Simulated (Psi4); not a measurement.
# SO2 (sulfur dioxide) at B2PLYP/cc-pVTZ (density fitting, density fitting for correlation, sweep point 6), part 2 of 2

Psi4 1.11.

### Step 3. The doublet cation at the same level

Input file job.dat:

```
memory 1600 MB

molecule {
  1 2
  O     -1.84138693     1.22057410    -0.86834805
  S      0.50931899     0.67535032     0.35298194
  O      1.33206795    -1.89592443     0.51536611
  units au
  symmetry c1
}

set globals {
  basis cc-pVTZ
  reference uks
  puream true
  scf_type df
  dft_radial_points 99
  dft_spherical_points 590
  num_frozen_docc 7
  maxiter 100
}

energy('b2plyp')
print_variables()
```

On the command line:

```console
$ psi4 -i job.dat -o job.out -n 1
```

job.out:

```text
Psi4 1.11 release

   => Loading Basis Set <=

    Name: CC-PVTZ
    Role: ORBITAL
    Keyword: BASIS

         ---------------------------------------------------------
                                   SCF
                              UKS Reference
                        1 Threads,   1525 MiB Core
         ---------------------------------------------------------

  ==> Geometry <==

    Molecular point group: c1
    Full point group: Cs

    Geometry (in Bohr), charge = 1, multiplicity = 2:

       Center              X                  Y                   Z               Mass
    ------------   -----------------  -----------------  -----------------  -----------------
         O           -2.186271542998     1.056891976822     0.000000000000    15.994914619570
         S            0.462242011444     0.509068840205    -0.000000000000    31.972071174400
         O            1.262300715945    -2.074464472757     0.000000000000    15.994914619570

  Running in c1 symmetry.

  Rotational constants: A =      1.99168  B =      0.34691  C =      0.29545 [cm^-1]
  Rotational constants: A =  59709.03123  B =  10400.21748  C =   8857.41784 [MHz]
  Nuclear repulsion =  108.393821819493866

  Charge       = 1
  Multiplicity = 2
  Electrons    = 31
  Nalpha       = 16
  Nbeta        = 15

  ==> Algorithm <==

  SCF Algorithm Type is DF.
  DIIS enabled.
  MOM disabled.
  Fractional occupation disabled.
  Guess Type is SAD.
  Energy threshold   = 1.00e-06
  Density threshold  = 1.00e-06
  Integral threshold = 1.00e-12

  ==> Primary Basis <==

  Basis Set: CC-PVTZ
    Blend: CC-PVTZ
    Number of shells: 32
    Number of basis functions: 94
    Number of Cartesian functions: 109
    Spherical Harmonics?: true
    Max angular momentum: 3

  ==> DFT Potential <==

   => LibXC <=

    Version 7.1.2

   => Composite Functional: B2PLYP <=

    B2PLYP Double Hybrid Exchange-Correlation Functional

    Deriv               =              1
    GGA                 =           TRUE
    Meta                =          FALSE

    Exchange Hybrid     =           TRUE
    MP2 Hybrid          =           TRUE

   => Exchange Functionals <=

    0.4700     XC_GGA_X_B88

   => Exact (HF) Exchange <=

    0.5300               HF

   => Correlation Functionals <=

    0.7300     XC_GGA_C_LYP

   => MP2 Correlation <=

    0.2700       MP2

   => LibXC Density Thresholds  <==

    XC_GGA_C_LYP:  1.00E-14
    XC_GGA_X_B88:  1.00E-15

   => Molecular Quadrature <=

    Radial Scheme          =       TREUTLER
    Pruning Scheme         =           NONE
    Nuclear Scheme         =       TREUTLER

    Blocking Scheme        =         OCTREE
    BS radius alpha        =              1
    Pruning alpha          =              1
    Radial Points          =             99
    Spherical Points       =            590
    Total Points           =         166130
    Total Blocks           =           1289
    Max Points             =            256
    Max Functions          =             94
    Weights Tolerance      =       1.00E-15

   => Loading Basis Set <=

    Name: (CC-PVTZ AUX)
    Role: JKFIT
    Keyword: DF_BASIS_SCF

  ==> Integral Setup <==

  DFHelper Memory: AOs need 0.021 GiB; user supplied 0.733 GiB.
  SCF_SUBTYPE=INCORE selected. In-core MEM_DF algorithm will be used.
  Using in-core AOs.

  ==> MemDFJK: Density-Fitted J/K Matrices <==

    J tasked:                   Yes
    K tasked:                   Yes
    wK tasked:                   No
    Memory [MiB]:               750
    Algorithm:                 Core
    Schwarz Cutoff:           1E-12
    Mask sparsity (%):       0.0000
    Fitting Condition:        1E-10

   => Auxiliary Basis Set <=

  Basis Set: (CC-PVTZ AUX)
    Blend: CC-PVTZ-JKFIT
    Number of shells: 87
    Number of basis functions: 279
    Number of Cartesian functions: 337
    Spherical Harmonics?: true
    Max angular momentum: 4

  Cached 100.0% of DFT collocation blocks in 0.385 [GiB].

  Minimum eigenvalue in the overlap matrix is 3.4651524258E-03.
  Reciprocal condition number of the overlap matrix is 8.3704532253E-04.
    Using symmetric orthogonalization.

  ==> Pre-Iterations <==

  SCF Guess: Superposition of Atomic Densities via on-the-fly atomic UHF (no occupation information).

   -------------------------
    Irrep   Nso     Nmo
   -------------------------
     A         94      94
   -------------------------
    Total      94      94
   -------------------------

  ==> Iterations <==

                           Total Energy        Delta E     RMS |[F,P]|

   @DF-UKS iter SAD:  -548.12741472730454   -5.48127e+02   0.00000e+00
   @DF-UKS iter   1:  -547.60685537744780    5.20559e-01   7.11724e-03 ADIIS/DIIS
   @DF-UKS iter   2:  -547.35917747197459    2.47678e-01   1.16623e-02 ADIIS/DIIS
   @DF-UKS iter   3:  -547.80667480965292   -4.47497e-01   5.94856e-04 ADIIS/DIIS
   @DF-UKS iter   4:  -547.80910855958371   -2.43375e-03   2.48555e-04 ADIIS/DIIS
   @DF-UKS iter   5:  -547.80973810482965   -6.29545e-04   1.05140e-04 ADIIS/DIIS
   @DF-UKS iter   6:  -547.81000673883477   -2.68634e-04   4.11426e-05 DIIS
   @DF-UKS iter   7:  -547.81005411308183   -4.73742e-05   1.65652e-05 DIIS
   @DF-UKS iter   8:  -547.81006180845202   -7.69537e-06   5.25914e-06 DIIS
   @DF-UKS iter   9:  -547.81006249772133   -6.89269e-07   3.35283e-06 DIIS
   @DF-UKS iter  10:  -547.81006256214380   -6.44225e-08   2.80937e-06 DIIS
   @DF-UKS iter  11:  -547.81006262244534   -6.03015e-08   7.06180e-07 DIIS
  Energy and wave function converged.

  ==> Post-Iterations <==

   Electrons on quadrature grid:
      Nalpha   =   16.0000002692 ; deviation = 2.692e-07
      Nbeta    =   15.0000002568 ; deviation = 2.568e-07
      Ntotal   =   31.0000005260 ; deviation = 5.260e-07

   @Spin Contamination Metric:   2.739434151E-02
   @S^2 Expected:                7.500000000E-01
   @S^2 Observed:                7.773943415E-01
   @S   Expected:                5.000000000E-01
   @S   Observed:                5.000000000E-01

    Orbital Energies [Eh]
    ---------------------

    Alpha Occupied:

       1A    -90.733617     2A    -20.161816     3A    -20.161797
       4A     -8.903608     5A     -6.749923     6A     -6.749786
       7A     -6.746250     8A     -1.655725     9A     -1.561559
      10A     -1.084970    11A     -0.935911    12A     -0.918936
      13A     -0.897643    14A     -0.786080    15A     -0.774963
      16A     -0.774576

    Alpha Virtual:

      17A     -0.396561    18A     -0.191566    19A     -0.169766
      20A      0.030284    21A      0.033753    22A      0.064961
      23A      0.094203    24A      0.113929    25A      0.146005
      26A      0.198422    27A      0.303001    28A      0.305117
      29A      0.407734    30A      0.414191    31A      0.484484
      32A      0.484662    33A      0.513481    34A      0.671082
      35A      0.931280    36A      1.017402    37A      1.029111
      38A      1.067308    39A      1.125318    40A      1.180141
      41A      1.218556    42A      1.236603    43A      1.280281
      44A      1.314226    45A      1.343988    46A      1.354897
      47A      1.371703    48A      1.453319    49A      1.561175
      50A      1.595986    51A      1.639661    52A      1.687165
      53A      1.705512    54A      1.912348    55A      2.079278
      56A      2.088512    57A      2.162996    58A      2.188521
      59A      2.238343    60A      2.350082    61A      2.397893
      62A      3.483970    63A      3.529290    64A      3.581483
      65A      3.601439    66A      3.714136    67A      4.527560
      68A      4.914054    69A      4.915152    70A      4.920944
      71A      4.923358    72A      4.923495    73A      4.991402
      74A      4.999516    75A      5.061863    76A      5.119431
      77A      5.212232    78A      5.226712    79A      5.260336
      80A      5.373645    81A      5.537914    82A      5.589454
      83A      6.044773    84A      6.090920    85A      6.098466
      86A      6.126723    87A      6.478158    88A      6.478192
      89A      6.499815    90A      6.579050    91A      6.729003
      92A      6.746140    93A      8.650771    94A      9.185013

    Beta Occupied:

       1A    -90.732106     2A    -20.147477     3A    -20.147445
       4A     -8.901507     5A     -6.749132     6A     -6.748045
       7A     -6.742439     8A     -1.622563     9A     -1.517580
      10A     -1.030272    11A     -0.888692    12A     -0.885942
      13A     -0.865080    14A     -0.761024    15A     -0.726626

    Beta Virtual:

      16A     -0.498129    17A     -0.377050    18A     -0.177072
      19A     -0.137537    20A      0.034247    21A      0.040300
      22A      0.071694    23A      0.100502    24A      0.129182
      25A      0.163582    26A      0.194974    27A      0.308087
      28A      0.317420    29A      0.412238    30A      0.430327
      31A      0.489813    32A      0.509278    33A      0.541836
      34A      0.682254    35A      0.941778    36A      1.033894
      37A      1.052732    38A      1.068229    39A      1.141775
      40A      1.187535    41A      1.226223    42A      1.260003
      43A      1.286373    44A      1.325351    45A      1.348418
      46A      1.364178    47A      1.387753    48A      1.468601
      49A      1.584864    50A      1.599787    51A      1.660045
      52A      1.690440    53A      1.717935    54A      1.921199
      55A      2.099282    56A      2.102487    57A      2.169888
      58A      2.193781    59A      2.252814    60A      2.369752
      61A      2.403399    62A      3.504229    63A      3.564217
      64A      3.590972    65A      3.609813    66A      3.752049
      67A      4.545865    68A      4.926370    69A      4.932269
      70A      4.937021    71A      4.942417    72A      4.949659
      73A      5.016290    74A      5.024903    75A      5.066962
      76A      5.126997    77A      5.231390    78A      5.251834
      79A      5.272324    80A      5.407528    81A      5.561199
      82A      5.615976    83A      6.072146    84A      6.113383
      85A      6.133047    86A      6.156971    87A      6.494185
      88A      6.498635    89A      6.542100    90A      6.610839
      91A      6.756994    92A      6.772689    93A      8.667067
      94A      9.203143

    Final Occupation by Irrep:
              A
    DOCC [    15 ]
    SOCC [     1 ]
    NA   [    16 ]
    NB   [    15 ]

  @DF-UKS Final Energy:  -547.81006262244534

   => Energetics <=

    Nuclear Repulsion Energy =            108.3938218194938656
    One-Electron Energy =                -959.8201496874565919
    Two-Electron Energy =                 323.9040412718366042
    DFT Exchange-Correlation Energy =     -20.2877760263192108
    Empirical Dispersion Energy =           0.0000000000000000
    VV10 Nonlocal Energy =                  0.0000000000000000
    Total Energy =                       -547.8100626224453435

  UHF NO Occupations:
  HONO-2 :   14  A 1.9980556
  HONO-1 :   15  A 1.9888337
  HONO-0 :   16  A 1.0000000
  LUNO+0 :   17  A 0.0111663
  LUNO+1 :   18  A 0.0019444
  LUNO+2 :   19  A 0.0001917
  LUNO+3 :   20  A 0.0001664

Computation Completed

Properties will be evaluated at   0.000000,   0.000000,   0.000000 [a0]

Properties computed using the SCF density matrix

 Multipole Moments:

 ------------------------------------------------------------------------------------
     Multipole            Electronic (a.u.)      Nuclear  (a.u.)        Total (a.u.)
 ------------------------------------------------------------------------------------

 L = 1.  Multiply by 2.5417464519 to convert [e a0] to [Debye]
 Dipole X            :          0.5041077            0.0041056            0.5082133
 Dipole Y            :          0.5551693            0.0045215            0.5596908
 Dipole Z            :          0.0000000           -0.0000000            0.0000000
 Magnitude           :                                                    0.7559990

 ------------------------------------------------------------------------------------

	total time  =         10 seconds =       0.17 minutes

   => Loading Basis Set <=

    Name: (CC-PVTZ AUX)
    Role: RIFIT
    Keyword: DF_BASIS_MP2

	 --------------------------------------------------------
	                          DF-MP2
	      2nd-Order Density-Fitted Moller-Plesset Theory
	              UMP2 Wavefunction,   1 Threads

	 --------------------------------------------------------

	 --------------------------------------------------------
	                 NBF =    94, NAUX =   284
	 --------------------------------------------------------
	   CLASS    FOCC     OCC    AOCC    AVIR     VIR    FVIR
	   ALPHA       7      16       9      78      78       0
	    BETA       7      15       8      79      79       0
	 --------------------------------------------------------

	-----------------------------------------------------------
	 ==================> DF-MP2 Energies <====================
	-----------------------------------------------------------
	 Reference Energy          =    -547.8100626224453435 [Eh]
	 Singles Energy            =      -0.0000000000000000 [Eh]
	 Same-Spin Energy          =      -0.2288765239965915 [Eh]
	 Opposite-Spin Energy      =      -0.5924755445934703 [Eh]
	 Correlation Energy        =      -0.8213520685900617 [Eh]
	 Total Energy              =    -548.6314146910353884 [Eh]
	-----------------------------------------------------------
	 ================> DF-SCS-MP2 Energies <==================
	-----------------------------------------------------------
	 SCS Same-Spin Scale       =       0.3333333333333333 [-]
	 SCS Opposite-Spin Scale   =       1.2000000000000000 [-]
	 SCS Same-Spin Energy      =      -0.0762921746655305 [Eh]
	 SCS Opposite-Spin Energy  =      -0.7109706535121644 [Eh]
	 SCS Correlation Energy    =      -0.7872628281776949 [Eh]
	 SCS Total Energy          =    -548.5973254506230887 [Eh]
	-----------------------------------------------------------

    B2PLYP Energy Summary
    ---------------------
    DFT Reference Energy                  =  -547.8100626224453435
    Scaled MP2 Correlation                =    -0.2217650585193167
    @Final double-hybrid DFT total energy =  -548.0318276809646250

	total time  =          0 seconds =       0.00 minutes

  Variable Map:
  ----------------------------------------------------------------------------
  "B2PLYP DOUBLE-HYBRID CORRECTION ENERGY" =>      -0.221765058519
  "B2PLYP TOTAL ENERGY"                    =>    -548.031827680965
  "CURRENT ENERGY"                         =>    -548.031827680965
  "CURRENT REFERENCE ENERGY"               =>    -547.810062622445
  "DD SOLVATION ENERGY"                    =>       0.000000000000
  "DFT FUNCTIONAL TOTAL ENERGY"            =>    -547.810062622445
  "DFT TOTAL ENERGY"                       =>    -548.031827680965
  "DFT VV10 ENERGY"                        =>       0.000000000000
  "DFT XC ENERGY"                          =>     -20.287776026319
  "DOUBLE-HYBRID CORRECTION ENERGY"        =>      -0.221765058519
  "GRID ELECTRONS ALPHA"                   =>      16.000000269158
  "GRID ELECTRONS BETA"                    =>      15.000000256818
  "GRID ELECTRONS TOTAL"                   =>      31.000000525975
  "NUCLEAR REPULSION ENERGY"               =>     108.393821819494
  "ONE-ELECTRON ENERGY"                    =>    -959.820149687457
  "PCM POLARIZATION ENERGY"                =>       0.000000000000
  "PE ENERGY"                              =>       0.000000000000
  "SCF ITERATION ENERGY"                   =>    -547.810062622445
  "SCF ITERATIONS"                         =>      11.000000000000
  "SCF TOTAL ENERGY"                       =>    -547.810062622445
  "TWO-ELECTRON ENERGY"                    =>     323.904041271837
  "XC GRID RADIAL POINTS"                  =>      99.000000000000
  "XC GRID SPHERICAL POINTS"               =>     590.000000000000
  "XC GRID TOTAL POINTS"                   =>  166130.000000000000

  Array Variable Map:
  ----------------------------------------------------------------------------
  "CURRENT DIPOLE"                         =>       0.508213297853 ... 0.000000000000 1 by 3
  "SCF DIPOLE"                             =>       0.508213297853 ... 0.000000000000 1 by 3
  "SCF TOTAL ENERGIES"                     =>    -548.127414727305 ... -547.810062622445 1 by 12

    Psi4 run time: 0:00:10.38
```

Wall time 12 s (1 thread of Intel Xeon at 2.70GHz, shared host); peak memory 0.72 GiB.

### Step 4. What came out

What follows sums up all 2 parts.

At B2PLYP/cc-pVTZ (density fitting, density fitting for correlation, sweep point 6), 7 core orbitals frozen:

| quantity | value |
| --- | --- |
| singlet SO2: total energy | -548.47970 Eh |
| singlet SO2: HOMO energy (SCF part's orbitals) | -10.92 eV |
| singlet SO2: LUMO energy (SCF part's orbitals) | -1.92 eV |
| singlet SO2: HOMO–LUMO gap (SCF part's orbitals) | 9.00 eV |
| doublet cation: total energy | -548.03183 Eh |
| doublet cation: HOMO energy (SCF part's orbitals) (highest over α and β) | -19.77 eV |
| doublet cation: LUMO energy (SCF part's orbitals) (lowest over α and β) | -13.55 eV |
| doublet cation: ⟨S²⟩ | 0.777 |
| vertical ionisation energy (to the doublet cation) | 12.187 eV |

Removing an electron at fixed nuclei costs 12.19 eV (1176 kJ/mol). The negative HOMO energy of the first species, 10.92 eV, lies 1.26 eV below that difference.
